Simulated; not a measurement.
C$_{2}$H$_{4}$FNO (`O=CNCF`), relaxed with RKS PBE-D4/def2-SVP in the Gaussian-basis code of the program from a rough embedded geometry. The force threshold is 0.03 eV/Å; the program also tests the step.

The species carries charge 0 and has multiplicity 1.

Start:

```xyz
9

O    -1.413    1.176   -0.834
C    -1.303    0.419    0.121
N    -0.157   -0.246    0.435
C     1.018   -0.171   -0.320
F     1.987   -0.912    0.199
H    -2.143    0.168    0.815
H    -0.154   -0.960    1.196
H     1.358    0.902   -0.246
H     0.807   -0.376   -1.368
```

| step | energy (eV) | largest force (eV/Å) | largest move (Å) |
| --- | --- | --- | --- |
| 1 | -8377.4750 | 3.081 | 0.000 |
| 2 | -8377.6313 | 1.075 | 0.065 |
| 3 | -8377.6544 | 0.478 | 0.082 |
| 4 | -8377.6724 | 0.183 | 0.029 |
| 5 | -8377.6742 | 0.071 | 0.027 |
| 6 | -8377.6749 | 0.023 | 0.012 |

End:

```xyz
9

O    -1.399    1.202   -0.798
C    -1.322    0.405    0.127
N    -0.184   -0.275    0.449
C     1.031   -0.122   -0.330
F     1.985   -0.947    0.213
H    -2.180    0.151    0.814
H    -0.164   -0.948    1.219
H     1.384    0.935   -0.299
H     0.851   -0.402   -1.394
```

Hardware: 4 threads of a server CPU on a shared host. Wall time 6.5 s, peak host memory 0.15 GiB.

Hardware used for the timed runs behind this: 2 threads of AMD EPYC 7B13. The machines were shared with other jobs. The program was a development build.
